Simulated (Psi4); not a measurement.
**C2F4 (tetrafluoroethylene): B3LYP/6-31G(d) (Cartesian functions)**

Aim: the vertical singlet–triplet gap of C2F4 (tetrafluoroethylene) at B3LYP/6-31G* (Cartesian functions), from 2 runs. 

Program for the calculation: Psi4 1.11.

## 1. The molecule

C2F4: 6 atoms, total charge 0, spin state singlet. As SMILES, `FC(F)=C(F)F`. The coordinates come from a PBE0-D4/def2-TZVP relaxation.

Bond lengths: F1–C2 1.310 Å, C2–F3 1.310 Å, C2–C4 1.320 Å, C4–F5 1.310 Å, C4–F6 1.310 Å. Angles: F1–C2–F3 113.3°, F1–C2–C4 123.4°, F3–C2–C4 123.4°, C2–C4–F5 123.4°, C2–C4–F6 123.4°, F5–C4–F6 113.3°.

## 2. Energy and gradient at B3LYP/6-31G(d) (Cartesian functions)

job.py reads:

```python
import psi4

psi4.set_memory('1600 MB')
psi4.set_num_threads(1)
psi4.core.set_output_file('psi4.out', False)

geom = psi4.geometry("""
0 1
F
C 1 1.310403
F 2 1.310461 1 113.27803
C 2 1.31998 1 123.36136 3 -179.99481
F 4 1.310425 2 123.36791 1 -0.00722
F 4 1.310477 5 113.2713 2 179.99658
symmetry c1
""")

options = {'basis': '6-31G*', 'reference': 'rks', 'puream': False, 'e_convergence': 1e-09, 'd_convergence': 1e-08, 'scf_type': 'pk', 'dft_radial_points': 99, 'dft_spherical_points': 590}
psi4.set_options(options)

energy_value, wavefunction = psi4.gradient("b3lyp", return_wfn=True)
psi4.oeprop(wavefunction, "MAYER_INDICES", "MULLIKEN_CHARGES", "LOWDIN_CHARGES")
print('gradient / Eh bohr^-1')
print(energy_value.np.round(6))
print(f'energy = {wavefunction.energy():.10f} Eh')
for k, v in sorted(psi4.core.scalar_variables().items()):
    print(f'{k:45s} {v:18.10f}')
```

Launch:

```bash
python job.py
```

psi4.out:

```text
[...]
  Running in c1 symmetry.
[...]
  Nuclear repulsion =  245.555227630409746
[...]
  Multiplicity = 1
[...]
  Nalpha       = 24
  Nbeta        = 24
[...]
    Number of basis functions: 90
[...]
   @RKS iter   1:  -475.44926299491084   -7.13023e-02   4.40866e-03 DIIS/ADIIS
[...]
   @RKS iter  10:  -475.49876204674797   -6.25278e-13   5.53803e-09 DIIS
[...]
  @RKS Final Energy:  -475.49876204674797
   => Energetics <=
    Nuclear Repulsion Energy =            245.5552276304097461
    One-Electron Energy =               -1147.3117899136905180
    Two-Electron Energy =                 468.8749791230283108
    DFT Exchange-Correlation Energy =     -42.6171788864954664
    Empirical Dispersion Energy =           0.0000000000000000
    VV10 Nonlocal Energy =                  0.0000000000000000
    Total Energy =                       -475.4987620467479701
[...]
 Multipole Moments:
 ------------------------------------------------------------------------------------
     Multipole            Electronic (a.u.)      Nuclear  (a.u.)        Total (a.u.)
 ------------------------------------------------------------------------------------
 L = 1.  Multiply by 2.5417464519 to convert [e a0] to [Debye]
 Dipole X            :         -0.0000038            0.0000084            0.0000047
 Dipole Y            :          0.0000086           -0.0000045            0.0000041
 Dipole Z            :         -0.0001669           -0.0000547           -0.0002216
 Magnitude           :                                                    0.0002217
[...]
  -Total Gradient:
     Atom            X                  Y                   Z
    ------   -----------------  -----------------  -----------------
       1       -0.000002850375    -0.001424086381     0.015244593239
       2        0.000004755303    -0.004617612081    -0.003080020478
       3       -0.000000309230     0.013390998111    -0.007314296476
       4       -0.000002924549     0.004622756749     0.002991528889
       5        0.000001351638    -0.013410999670     0.007341193607
       6       -0.000000019299     0.001438978425    -0.015183052260
[...]
  Mulliken Charges: (a.u.)
   Center  Symbol    Alpha    Beta     Spin     Total
       1     F     4.61355  4.61355  0.00000 -0.22711
       2     C     2.77286  2.77286  0.00000  0.45427
       3     F     4.61357  4.61357  0.00000 -0.22715
       4     C     2.77287  2.77287  0.00000  0.45426
       5     F     4.61356  4.61356  0.00000 -0.22712
       6     F     4.61358  4.61358  0.00000 -0.22716
   Total alpha = 24.00000, Total beta = 24.00000, Total charge =  0.00000
  Lowdin Charges: (a.u.)
   Center  Symbol    Alpha    Beta     Spin     Total
[...]
```

Standard output:

```text
gradient / Eh bohr^-1
[[-3.0000e-06 -1.4240e-03  1.5245e-02]
 [ 5.0000e-06 -4.6180e-03 -3.0800e-03]
 [-0.0000e+00  1.3391e-02 -7.3140e-03]
 [-3.0000e-06  4.6230e-03  2.9920e-03]
 [ 1.0000e-06 -1.3411e-02  7.3410e-03]
 [-0.0000e+00  1.4390e-03 -1.5183e-02]]
energy = -475.4987620467 Eh
CURRENT ENERGY                                   -475.4987620467
CURRENT REFERENCE ENERGY                         -475.4987620467
DD SOLVATION ENERGY                                 0.0000000000
DFT FUNCTIONAL TOTAL ENERGY                      -475.4987620467
DFT TOTAL ENERGY                                 -475.4987620467
DFT VV10 ENERGY                                     0.0000000000
DFT XC ENERGY                                     -42.6171788865
GRID ELECTRONS ALPHA                               23.9999999029
GRID ELECTRONS BETA                                23.9999999029
GRID ELECTRONS TOTAL                               47.9999998057
NUCLEAR REPULSION ENERGY                          245.5552276304
ONE-ELECTRON ENERGY                             -1147.3117899137
PCM POLARIZATION ENERGY                             0.0000000000
PE ENERGY                                           0.0000000000
SCF ITERATION ENERGY                             -475.4987620467
SCF ITERATIONS                                     10.0000000000
SCF TOTAL ENERGY                                 -475.4987620467
TWO-ELECTRON ENERGY                               468.8749791230
XC GRID RADIAL POINTS                              99.0000000000
XC GRID SPHERICAL POINTS                          590.0000000000
XC GRID TOTAL POINTS                           331355.0000000000
```

Run time: 14 s. Hardware: 1 thread of Intel Xeon Platinum 8375C at 2.90GHz (Ice Lake), shared host; peak memory 0.71 GiB.

## 3. The triplet: the energy at UB3LYP/6-31G(d) (Cartesian functions)

input.json reads:

```json
{
  "schema_name": "qcschema_input",
  "schema_version": 1,
  "molecule": {
    "schema_name": "qcschema_molecule",
    "schema_version": 2,
    "symbols": ["F", "C", "F", "C", "F", "F"],
    "geometry": [2.20946778, -2.14389429, -1.3379261, 0.38266954, -1.20980266, 0.04856596, -0.63778257, -2.87351755, 1.57281905, -0.3560244, 1.16936253, -0.07766774, 0.66423873, 2.83326638, -1.60173186, -2.18301162, 2.10345415, 1.30882431],
    "molecular_charge": 0,
    "molecular_multiplicity": 3,
    "fix_symmetry": "c1",
    "fix_com": true,
    "fix_orientation": true
  },
  "driver": "energy",
  "model": {
    "method": "b3lyp",
    "basis": "6-31G*"
  },
  "keywords": {
    "reference": "uks",
    "puream": false,
    "e_convergence": 1e-09,
    "d_convergence": 1e-08,
    "scf_type": "pk",
    "dft_radial_points": 99,
    "dft_spherical_points": 590,
    "maxiter": 200
  }
}
```

Launch:

```bash
psi4 --qcschema input.json -n 1 --memory 1600MB
```

stdout:

```text
[...]
  Running in c1 symmetry.
[...]
  Nuclear repulsion =  245.555220822946922
[...]
  Multiplicity = 3
[...]
  Nalpha       = 25
  Nbeta        = 23
[...]
    Number of basis functions: 90
[...]
   @UKS iter   1:  -475.27809268964199    9.98674e-02   3.92653e-03 ADIIS/DIIS
[...]
   @UKS iter  11:  -475.32291807147232   -3.69482e-12   3.58762e-09 DIIS
[...]
   @S^2 Observed:                2.005254325E+00
[...]
    Orbital Energies [Eh]
    ---------------------
    Alpha Occupied:
       1A    -24.753330     2A    -24.753320     3A    -24.753314
       4A    -24.753301     5A    -10.338925     6A    -10.338063
       7A     -1.310464     8A     -1.294932     9A     -1.251712
      10A     -1.240526    11A     -0.824639    12A     -0.661308
      13A     -0.615660    14A     -0.609511    15A     -0.577444
      16A     -0.563637    17A     -0.525684    18A     -0.482680
      19A     -0.469253    20A     -0.464752    21A     -0.447968
      22A     -0.446339    23A     -0.428784    24A     -0.294767
      25A     -0.072686
    Alpha Virtual:
[...]
  @UKS Final Energy:  -475.32291807147232
   => Energetics <=
    Nuclear Repulsion Energy =            245.5552208229469215
    One-Electron Energy =               -1147.3092743798993070
    Two-Electron Energy =                 469.0938848684607478
    DFT Exchange-Correlation Energy =     -42.6627493829806710
    Empirical Dispersion Energy =           0.0000000000000000
    VV10 Nonlocal Energy =                  0.0000000000000000
    Total Energy =                       -475.3229180714723157
[...]
 Multipole Moments:
 ------------------------------------------------------------------------------------
     Multipole            Electronic (a.u.)      Nuclear  (a.u.)        Total (a.u.)
 ------------------------------------------------------------------------------------
 L = 1.  Multiply by 2.5417464519 to convert [e a0] to [Debye]
 Dipole X            :         -0.6359323            0.6360817            0.0001494
 Dipole Y            :          0.9687867           -0.9688626           -0.0000759
 Dipole Z            :          0.6966092           -0.6967421           -0.0001329
 Magnitude           :                                                    0.0002139
[...]
```

The result, in JSON:

```text
{
 "driver": "energy",
 "model": {
  "method": "b3lyp",
  "basis": "6-31G*"
 },
 "success": true,
 "return_result": -475.3229180714723,
 "properties": {
  "calcinfo_nbasis": 90,
  "calcinfo_nmo": 90,
  "calcinfo_nalpha": 25,
  "calcinfo_nbeta": 23,
  "calcinfo_natom": 6,
  "nuclear_repulsion_energy": 245.55522082294692,
  "return_energy": -475.3229180714723,
  "scf_one_electron_energy": -1147.3092743798993,
  "scf_two_electron_energy": 469.09388486846075,
  "scf_xc_energy": -42.66274938298067,
  "scf_dipole_moment": [0.00014939029308869145, -7.59104501300012e-05, -0.00013288785533183134],
  "scf_total_energy": -475.3229180714723,
  "scf_iterations": 11
 }
}
```

Run time: 17 s. Hardware: 1 thread of Intel Xeon Platinum 8375C at 2.90GHz (Ice Lake), shared host; peak memory 0.71 GiB.

## 4. Outcome

At B3LYP/6-31G* (Cartesian functions):

| quantity | value |
| --- | --- |
| singlet: total energy | -475.49876 Eh |
| singlet: dipole moment | 0.00 D |
| singlet: HOMO energy | -6.79 eV |
| singlet: LUMO energy | 1.03 eV |
| singlet: HOMO–LUMO gap | 7.82 eV |
| singlet: largest force on an atom | 0.787 eV/Å |
| triplet: total energy | -475.32292 Eh |
| triplet: dipole moment | 0.00 D |
| triplet: HOMO energy (highest over α and β) | -1.98 eV |
| triplet: ⟨S²⟩ | 2.005 |
| vertical energy of the triplet above the singlet | 4.785 eV |

In words: At this shape the triplet lies 4.78 eV (462 kJ/mol) above the singlet. The largest force (singlet) is 0.79 eV/Å: the shape isn't a stationary point for this species at this level.
